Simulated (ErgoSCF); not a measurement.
**UPBE with 40 % exact exchange/pcseg-0 run of SiF2 (SMILES F[Si]F)**

What is the vertical singlet–triplet gap of SiF2 at UPBE with 40 % exact exchange/pcseg-0? 

The results are computed with ErgoSCF 3.8.

12 further runs of the same task are left out: 3 that didn't finish, 9 set aside as unsound or not needed.

### 1 The system as given

The species is SiF2 (3 atoms), meant as a singlet with charge 0. SMILES: `F[Si]F`. The shape is that of a GFN2-xTB optimisation.

Bond lengths: Si1–F2 1.617 Å, Si1–F3 1.616 Å. Angles: F2–Si1–F3 92.6°.

### 2 The energy at UPBE with 40 % exact exchange/pcseg-0

geom.xyz

```xyz
3
F2Si
Si     0.004220    -0.007680    -0.744810
F      1.165930    -0.017340     0.380560
F     -1.170150     0.025020     0.364240
```

The basis set pcseg-0 is read from a file made from the Basis Set Exchange's data (not shown).

Command:

```bash
$ ergo -m geom.xyz -e 'set_nthreads(1)' -e 'tmpdir = "."' -e 'scf.force_unrestricted = 1' -e 'scf.max_number_of_iterations = 80' -e 'charge = 0' -e 'scf.starting_guess_disturbance = 0.02' -e 'scf.convergence_threshold = 1e-06' -e 'basis = "pcseg-0"' -e 'scf.output_mulliken_pop = 1' -e 'run "Combine hf=0.4 pbex=0.6 pbec=1"'
```

What it wrote:

```text
INMA ERGO version 3.8
INMA  force_unrestricted := 1
INMA  max_number_of_iterations := 80
INMA  charge := 0
INMA  starting_guess_disturbance := 0.02
INMA  convergence_threshold := 1e-06
INMA  basis := pcseg-0
INMA Basis really set to pcseg-0
INMA  output_mulliken_pop := 1
INMA running Combine hf=0.4 pbex=0.6 pbec=1
INDF      This is a DFT calculation of type: Combine
INDF Weighted mixed functional:
INDF               HF exchange:    0.40000
INDF                      PBEC:    1.00000
INDF                      Pbex:    0.60000
INMA Running Combine hf=0.4 pbex=0.6 pbec=1
INSC SCF_general constructor, number of basis functions: 31
INSC Min internuclear distance:      3.05307 a.u.  =      1.61561 Angstrom
INSC Max internuclear distance:      4.41538 a.u.  =      2.33652 Angstrom
INSC Euclidean norm of overlap matrix =          2.98385832735  (acc 1.49e-08)
INSC Euclidean norm of invCholFactor after truncation =          3.64785300385
INSC Beginning of SCF cycle 1
INDF Grid for charge 14: 39 radial points, 9630 total, r=20.489939
INDF Grid for charge 9: 34 radial points, 5924 total, r=14.826495
INDF Generating Turbo grid Radint = 5e-09 AngInt: [ 6 29 ]
INDF Grid pruned from 21478 to 21117 grid points.
INDF Electrons:  32.0553405   0.002:  U-xc energy -17.331486 (serial)
INSC nuclearEnergy, energy_2el, energy = 100.838229, 226.784939, -356.606837
INSC Energy   1 =       -356.60683681618
INSC maxabs FDS-SDF (alpha) is     11.8
INSC maxabs FDS-SDF (beta ) is     11.8
INDE PURIFICATION CONVERGED after 41 iterations
INDE E(LUMO) - E(HOMO) >=          0.02416813361 =          0.65764842166 eV
INDE E(LUMO) - E(HOMO) <=          0.02910611223 =          0.79201766586 eV
INDE PURIFICATION CONVERGED after 41 iterations
INDE E(LUMO) - E(HOMO) >=          0.02711390456 =          0.73780693316 eV
INDE E(LUMO) - E(HOMO) <=          0.03497786702 =          0.95179625401 eV
INSC <S2>_exact =   0.000, <S2> =          0.01313605020
INSC Beginning of SCF cycle 2
INDF Electrons:  31.9999772  -7e-07:  U-xc energy -26.157999 (serial)
INSC nuclearEnergy, energy_2el, energy = 100.838229, 310.997045, -481.851566
INSC Energy   2 =       -481.85156556192
INSC maxabs FDS-SDF (alpha) is    0.627
INSC maxabs FDS-SDF (beta ) is     0.64
INSC using DIIS to get combined Fock matrix, number of iters used for DIIS:  2
INDE PURIFICATION CONVERGED after 30 iterations
INDE E(LUMO) - E(HOMO) >=          0.23600728425 =          6.42208539937 eV
INDE E(LUMO) - E(HOMO) <=          0.27910574324 =          7.59485421906 eV
INDE PURIFICATION CONVERGED after 30 iterations
INDE E(LUMO) - E(HOMO) >=          0.23553836596 =          6.40932548243 eV
INDE E(LUMO) - E(HOMO) <=          0.27911410895 =          7.59508186178 eV
INSC <S2>_exact =   0.000, <S2> =          0.00034976553
INSC Beginning of SCF cycle 3
INDF Electrons:  31.9999710  -9e-07:  U-xc energy -25.734873 (serial)
INSC nuclearEnergy, energy_2el, energy = 100.838229, 291.854052, -485.176493
INSC Energy   3 =       -485.17649292446  ( diff     -3.324927362542894 )
INSC maxabs FDS-SDF (alpha) is    0.716
INSC maxabs FDS-SDF (beta ) is    0.717
INSC using DIIS to get combined Fock matrix, number of iters used for DIIS:  3
INDE PURIFICATION CONVERGED after 31 iterations
INDE E(LUMO) - E(HOMO) >=          0.19534230479 =          5.31553493110 eV
INDE E(LUMO) - E(HOMO) <=          0.24804262833 =          6.74958379727 eV
INDE PURIFICATION CONVERGED after 31 iterations
INDE E(LUMO) - E(HOMO) >=          0.19621245252 =          5.33921285719 eV
INDE E(LUMO) - E(HOMO) <=          0.24843704789 =          6.76031650036 eV
INSC <S2>_exact =   0.000, <S2> =          0.00034548725
INSC Beginning of SCF cycle 4
INDF Electrons:  31.9999805  -6e-07:  U-xc energy -25.148800 (serial)
INSC nuclearEnergy, energy_2el, energy = 100.838229, 286.878453, -487.947278
INSC Energy   4 =       -487.94727808556  ( diff     -2.770785161101912 )
INSC maxabs FDS-SDF (alpha) is    0.123
INSC maxabs FDS-SDF (beta ) is     0.12
INSC using DIIS to get combined Fock matrix, number of iters used for DIIS:  4
INDE PURIFICATION CONVERGED after 30 iterations
INDE E(LUMO) - E(HOMO) >=          0.26987961001 =          7.34379834291 eV
INDE E(LUMO) - E(HOMO) <=          0.35609467550 =          9.68982980148 eV
INDE PURIFICATION CONVERGED after 30 iterations
INDE E(LUMO) - E(HOMO) >=          0.27041858598 =          7.35846462633 eV
INDE E(LUMO) - E(HOMO) <=          0.35643520636 =          9.69909611837 eV
INSC <S2>_exact =   0.000, <S2> =          0.00007436262
INSC Beginning of SCF cycle 5
INDF Electrons:  31.9999793  -6e-07:  U-xc energy -25.401792 (serial)
INSC nuclearEnergy, energy_2el, energy = 100.838229, 291.041521, -488.012874
INSC Energy   5 =       -488.01287446266  ( diff     -0.065596377099610 )
INSC maxabs FDS-SDF (alpha) is   0.0253
INSC maxabs FDS-SDF (beta ) is   0.0261
INSC using DIIS to get combined Fock matrix, number of iters used for DIIS:  5
INDE PURIFICATION CONVERGED after 30 iterations
INDE E(LUMO) - E(HOMO) >=          0.27537724552 =          7.49339662709 eV
INDE E(LUMO) - E(HOMO) <=          0.35745169513 =          9.72675618690 eV
INDE PURIFICATION CONVERGED after 30 iterations
INDE E(LUMO) - E(HOMO) >=          0.27551672849 =          7.49719215213 eV
INDE E(LUMO) - E(HOMO) <=          0.35755287932 =          9.72950954909 eV
INSC <S2>_exact =   0.000, <S2> =          0.00001865033
INSC Beginning of SCF cycle 6
INDF Electrons:  31.9999795  -6e-07:  U-xc energy -25.360181 (serial)
INSC nuclearEnergy, energy_2el, energy = 100.838229, 290.418665, -488.016020
INSC Energy   6 =       -488.01602023075  ( diff     -0.003145768086370 )
INSC maxabs FDS-SDF (alpha) is  0.00428
INSC maxabs FDS-SDF (beta ) is  0.00364
INSC using DIIS to get combined Fock matrix, number of iters used for DIIS:  6
INDE PURIFICATION CONVERGED after 30 iterations
INDE E(LUMO) - E(HOMO) >=          0.27635258647 =          7.51993700649 eV
INDE E(LUMO) - E(HOMO) <=          0.38672554275 =         10.52333816538 eV
INDE PURIFICATION CONVERGED after 30 iterations
INDE E(LUMO) - E(HOMO) >=          0.27639953378 =          7.52121450775 eV
INDE E(LUMO) - E(HOMO) <=          0.38674203773 =         10.52378701647 eV
INSC <S2>_exact =   0.000, <S2> =          0.00000357044
INSC Beginning of SCF cycle 7
INDF Electrons:  31.9999796  -6e-07:  U-xc energy -25.355140 (serial)
INSC nuclearEnergy, energy_2el, energy = 100.838229, 290.364584, -488.016083
INSC Energy   7 =       -488.01608293144  ( diff     -0.000062700695025 )
INSC maxabs FDS-SDF (alpha) is  0.00358
INSC maxabs FDS-SDF (beta ) is  0.00348
INSC using DIIS to get combined Fock matrix, number of iters used for DIIS:  7
INDE PURIFICATION CONVERGED after 30 iterations
INDE E(LUMO) - E(HOMO) >=          0.27648491510 =          7.52353785191 eV
INDE E(LUMO) - E(HOMO) <=          0.38756761165 =         10.54625202745 eV
INDE PURIFICATION CONVERGED after 30 iterations
INDE E(LUMO) - E(HOMO) >=          0.27650064459 =          7.52396587309 eV
INDE E(LUMO) - E(HOMO) <=          0.38757562992 =         10.54647021565 eV
INSC <S2>_exact =   0.000, <S2> =          0.00000101299
INSC Beginning of SCF cycle 8
INDF Electrons:  31.9999796  -6e-07:  U-xc energy -25.358312 (serial)
INSC nuclearEnergy, energy_2el, energy = 100.838229, 290.391864, -488.016129
INSC Energy   8 =       -488.01612938460  ( diff     -0.000046453154482 )
INSC maxabs FDS-SDF (alpha) is 0.000464
INSC maxabs FDS-SDF (beta ) is 0.000316
INSC using DIIS to get combined Fock matrix, number of iters used for DIIS:  8
INDE PURIFICATION CONVERGED after 30 iterations
INDE E(LUMO) - E(HOMO) >=          0.27635167299 =          7.51991214932 eV
INDE E(LUMO) - E(HOMO) <=          0.38756767011 =         10.54625361820 eV
INDE PURIFICATION CONVERGED after 30 iterations
INDE E(LUMO) - E(HOMO) >=          0.27635588898 =          7.52002687223 eV
INDE E(LUMO) - E(HOMO) <=          0.38757117679 =         10.54634903991 eV
INSC <S2>_exact =   0.000, <S2> =          0.00000009446
INSC Beginning of SCF cycle 9
INDF Electrons:  31.9999796  -6e-07:  U-xc energy -25.358652 (serial)
INSC nuclearEnergy, energy_2el, energy = 100.838229, 290.392918, -488.016131
INSC Energy   9 =       -488.01613085919  ( diff     -0.000001474592864 )
INSC maxabs FDS-SDF (alpha) is 7.59e-05
INSC maxabs FDS-SDF (beta ) is 3.62e-05
INSC using DIIS to get combined Fock matrix, number of iters used for DIIS:  9
INDE PURIFICATION CONVERGED after 30 iterations
INDE E(LUMO) - E(HOMO) >=          0.27635657042 =          7.52004541518 eV
INDE E(LUMO) - E(HOMO) <=          0.38757759908 =         10.54652379927 eV
INDE PURIFICATION CONVERGED after 30 iterations
INDE E(LUMO) - E(HOMO) >=          0.27635766397 =          7.52007517231 eV
INDE E(LUMO) - E(HOMO) <=          0.38757873244 =         10.54655463944 eV
INSC <S2>_exact =   0.000, <S2> =          0.00000001081
INSC Beginning of SCF cycle 10
INDF Electrons:  31.9999796  -6e-07:  U-xc energy -25.358709 (serial)
INSC nuclearEnergy, energy_2el, energy = 100.838229, 290.393395, -488.016131
INSC Energy  10 =       -488.01613089146  ( diff     -0.000000032272283 )
INSC maxabs FDS-SDF (alpha) is 1.16e-05
INSC maxabs FDS-SDF (beta ) is 2.43e-05
INSC using DIIS to get combined Fock matrix, number of iters used for DIIS: 10
INDE PURIFICATION CONVERGED after 30 iterations
INDE E(LUMO) - E(HOMO) >=          0.27635913187 =          7.52011511593 eV
INDE E(LUMO) - E(HOMO) <=          0.38757528340 =         10.54646078633 eV
INDE PURIFICATION CONVERGED after 30 iterations
INDE E(LUMO) - E(HOMO) >=          0.27635946006 =          7.52012404632 eV
INDE E(LUMO) - E(HOMO) <=          0.38757562508 =         10.54647008392 eV
INSC <S2>_exact =   0.000, <S2> =          0.00000000132
INSC Beginning of SCF cycle 11
INDF Electrons:  31.9999796  -6e-07:  U-xc energy -25.358697 (serial)
INSC nuclearEnergy, energy_2el, energy = 100.838229, 290.393282, -488.016131
INSC Energy  11 =       -488.01613089434  ( diff     -0.000000002872866 )
INSC maxabs FDS-SDF (alpha) is 3.62e-06
INSC maxabs FDS-SDF (beta ) is 4.16e-06
INSC using DIIS to get combined Fock matrix, number of iters used for DIIS: 10
INDE PURIFICATION CONVERGED after 30 iterations
INDE E(LUMO) - E(HOMO) >=          0.27635850118 =          7.52009795400 eV
INDE E(LUMO) - E(HOMO) <=          0.38757436643 =         10.54643583450 eV
INDE PURIFICATION CONVERGED after 30 iterations
INDE E(LUMO) - E(HOMO) >=          0.27635846985 =          7.52009710129 eV
INDE E(LUMO) - E(HOMO) <=          0.38757435768 =         10.54643559630 eV
INSC <S2>_exact =   0.000, <S2> =          0.00000000001
INSC Beginning of SCF cycle 12
INDF Electrons:  31.9999796  -6e-07:  U-xc energy -25.358694 (serial)
INSC nuclearEnergy, energy_2el, energy = 100.838229, 290.393272, -488.016131
INSC Energy  12 =       -488.01613089456  ( diff     -0.000000000225896 )
INSC maxabs FDS-SDF (alpha) is 6.74e-07
INSC maxabs FDS-SDF (beta ) is 5.65e-07
RESC CONVERGED after  12 iterations.
RESC FINAL ENERGY:       -488.01613089456
RESC FINAL <S2> =          0.00000000001
TISC Main SCF loop took      4.79 usr cpu s       0.17 sys cpu s       7.14 wall s
INSC SCF: dipole_moment_x [atomic units] =       0.00260592
INSC SCF: dipole_moment_y [atomic units] =      -0.00791096
INSC SCF: dipole_moment_z [atomic units] =      -0.76998109
INSC Sum of Mulliken charges (electrons):      32.0000000
INSC Mulliken charge of atom 0 =       1.0806457
INSC Mulliken charge of atom 1 =      -0.5403527
INSC Mulliken charge of atom 2 =      -0.5402931
INSC Sum of Mulliken atomic charges:      -0.0000000
INSC Mulliken spin density of atom 0 =       0.0000000
INSC Mulliken spin density of atom 1 =       0.0000009
INSC Mulliken spin density of atom 2 =      -0.0000009
INSC Sum of Mulliken atomic spin densities:       0.0000000
```

Wall time 9.9 s (1 thread of Intel Xeon at 2.50GHz (Skylake/Cascade Lake), shared host); peak memory 0.27 GiB.

(Part 1 of 2 ends here.)
